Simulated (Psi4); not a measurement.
# QCISD/3-21G run of CH3NO (Nitrosomethane)

What is the energy change on altering one bond length of CH3NO (Nitrosomethane) at QCISD/3-21G? The job is set up through a Python script.

Program for the calculation: Psi4 1.11.

3 further runs of the same task are left out: 3 set aside as unsound or not needed.

## 1. The system as given

The species is CH3NO (6 atoms), meant as a singlet with charge 0. As SMILES, `CN=O`. The coordinates come from a GFN2-xTB relaxation.

Bond lengths: C1–N2 1.438 Å, N2–O3 1.210 Å, C1–H4 1.091 Å, C1–H5 1.091 Å, C1–H6 1.094 Å. Angles: C1–N2–O3 117.1°, N2–C1–H4 106.6°, N2–C1–H5 106.6°, N2–C1–H6 114.1°, H4–C1–H5 106.8°, H4–C1–H6 111.2°, H5–C1–H6 111.2°.

## 2. A single-point energy at QCISD/3-21G

The input, calc.py:

```python
import psi4

psi4.set_memory(1600000000)
psi4.set_num_threads(1)
psi4.set_output_file('run.log', False)

mol = psi4.geometry("""
0 1
C     -0.168550     0.293000    -0.254030
N     -0.089250    -0.906900     0.535100
O      0.956690    -1.125080     1.103810
H     -0.432900    -0.016600    -1.266350
H     -1.013570     0.865160     0.131860
H      0.747570     0.890420    -0.250410
symmetry c1
""")

options = {'basis': '3-21G', 'scf_type': 'pk', 'freeze_core': True}
psi4.set_options(options)

e = psi4.energy("qcisd")
print(f'total energy {e:.8f} hartree = {e * 27.211386:.5f} eV')
for k, v in sorted(psi4.core.scalar_variables().items()):
    print(f'{k:45s} {v:18.10f}')
```

Launch:

```console
$ python calc.py
```

run.log:

```text
[...]
  Running in c1 symmetry.
[...]
  Nuclear repulsion =   70.737289183888038
[...]
  Multiplicity = 1
[...]
  Nalpha       = 12
  Nbeta        = 12
[...]
    Number of basis functions: 33
[...]
   @RHF iter   1:  -167.79981514767132   -6.69178e-01   9.82070e-03 ADIIS/DIIS
[...]
   @RHF iter  12:  -167.86140736054364   -6.53699e-13   4.76384e-09 DIIS
[...]
    Orbital Energies [Eh]
    ---------------------
    Doubly Occupied:
       1A    -20.525986     2A    -15.614112     3A    -11.216875
       4A     -1.524709     5A     -1.094807     6A     -0.848575
       7A     -0.692300     8A     -0.664927     9A     -0.647255
      10A     -0.554956    11A     -0.523503    12A     -0.391967
[...]
  @RHF Final Energy:  -167.86140736054364
   => Energetics <=
    Nuclear Repulsion Energy =             70.7372891838880378
    One-Electron Energy =                -368.5974468166091356
    Two-Electron Energy =                 129.9987502721774604
    Total Energy =                       -167.8614073605436374
[...]
 Multipole Moments:
 ------------------------------------------------------------------------------------
     Multipole            Electronic (a.u.)      Nuclear  (a.u.)        Total (a.u.)
 ------------------------------------------------------------------------------------
 L = 1.  Multiply by 2.5417464519 to convert [e a0] to [Debye]
 Dipole X            :          0.9998864           -1.3582984           -0.3584119
 Dipole Y            :         -2.3468569            3.2168802            0.8700233
 Dipole Z            :          1.8922587           -2.5887853           -0.6965266
 Magnitude           :                                                    1.1707044
[...]
      * MP2 total energy:                   -168.189538006906
[...]
      * MP3 total energy:                   -168.190984354570
[...]
      * QCISD total energy:                 -168.207000094265
[...]
```

Wall time 1.7 s (1 thread of INTEL XEON PLATINUM 8581C at 2.30GHz (Emerald Rapids), shared host); peak memory 0.19 GiB.

## 3. The distorted shape, same level

The input, ch3no.xyz:

```xyz
6
CH3NO
C     -0.809829    -0.125191    -0.256564
N     -0.730529    -1.325091     0.532566
O      0.315411    -1.543271     1.101276
H     -1.074179    -0.434791    -1.268884
H     -1.654849     0.446969     0.129326
H      0.747570     0.890420    -0.250410
```

The input, ch3no.py:

```python
import psi4

psi4.set_memory(1600000000)
psi4.set_num_threads(1)
psi4.set_output_file('run.log', False)

with open('ch3no.xyz') as f:
    atoms = ''.join(f.readlines()[2:])
molecule = psi4.geometry('0 1\n' + atoms + 'symmetry c1')

options = {'basis': '3-21G', 'reference': 'rhf', 'scf_type': 'pk', 'freeze_core': True}
psi4.set_options(options)

energy_value = psi4.energy('qcisd')
print('E =', round(energy_value, 9))
for k, v in sorted(psi4.core.scalar_variables().items()):
    print(f'{k:45s} {v:18.10f}')
```

Launch:

```console
$ python ch3no.py
```

run.log:

```text
[...]
  Running in c1 symmetry.
[...]
  Nuclear repulsion =   68.745831036064402
[...]
  Multiplicity = 1
[...]
  Nalpha       = 12
  Nbeta        = 12
[...]
    Number of basis functions: 33
[...]
   @RHF iter   1:  -167.66263916593542   -8.55664e-01   1.00084e-02 DIIS/ADIIS
[...]
   @RHF iter  12:  -167.73221671160775   -3.72324e-12   8.61917e-09 DIIS
[...]
    Orbital Energies [Eh]
    ---------------------
    Doubly Occupied:
       1A    -20.541853     2A    -15.634194     3A    -11.272064
       4A     -1.536871     5A     -1.097486     6A     -0.835001
       7A     -0.701619     8A     -0.658814     9A     -0.642220
      10A     -0.534229    11A     -0.447589    12A     -0.384454
[...]
  @RHF Final Energy:  -167.73221671160775
   => Energetics <=
    Nuclear Repulsion Energy =             68.7458310360644020
    One-Electron Energy =                -364.3833102747486805
    Two-Electron Energy =                 127.9052625270765020
    Total Energy =                       -167.7322167116077480
[...]
 Multipole Moments:
 ------------------------------------------------------------------------------------
     Multipole            Electronic (a.u.)      Nuclear  (a.u.)        Total (a.u.)
 ------------------------------------------------------------------------------------
 L = 1.  Multiply by 2.5417464519 to convert [e a0] to [Debye]
 Dipole X            :          0.2567521           -0.7975192           -0.5407670
 Dipole Y            :         -2.9621864            3.5825757            0.6203893
 Dipole Z            :          1.9715642           -2.5865694           -0.6150051
 Magnitude           :                                                    1.0273963
[...]
      * MP2 total energy:                   -168.080626659837
[...]
      * MP3 total energy:                   -168.083838762729
[...]
      * QCISD total energy:                 -168.107094546104
[...]
```

It took 1.7 s on 1 thread of INTEL XEON PLATINUM 8581C at 2.30GHz (Emerald Rapids), shared host; peak memory 0.19 GiB.

## 4. Summary of results

Level: QCISD/3-21G, 3 core orbitals frozen.

| quantity | value |
| --- | --- |
| first shape: total energy | -168.20700 Eh |
| first shape: HOMO energy (Hartree–Fock orbitals) | -10.67 eV |
| first shape: LUMO energy (Hartree–Fock orbitals) | 3.19 eV |
| first shape: HOMO–LUMO gap (Hartree–Fock orbitals) | 13.85 eV |
| first shape: correlation energy (3 core orbitals frozen) | -345.6 mEh |
| first shape: T1 diagnostic | 0.014 |
| distorted shape: total energy | -168.10709 Eh |
| distorted shape: HOMO energy (Hartree–Fock orbitals) | -10.46 eV |
| distorted shape: LUMO energy (Hartree–Fock orbitals) | 2.62 eV |
| distorted shape: HOMO–LUMO gap (Hartree–Fock orbitals) | 13.08 eV |
| distorted shape: correlation energy (3 core orbitals frozen) | -374.9 mEh |
| distorted shape: T1 diagnostic | 0.017 |
| energy change with the C1–H6 bond stretched from 1.094 to 1.859 Å | 2.719 eV |

What this shows: With the C1–H6 bond stretched from 1.094 to 1.859 Å the energy rises by 2.72 eV (262 kJ/mol). The first shape isn't relaxed at this level, so the change isn't measured from a minimum.
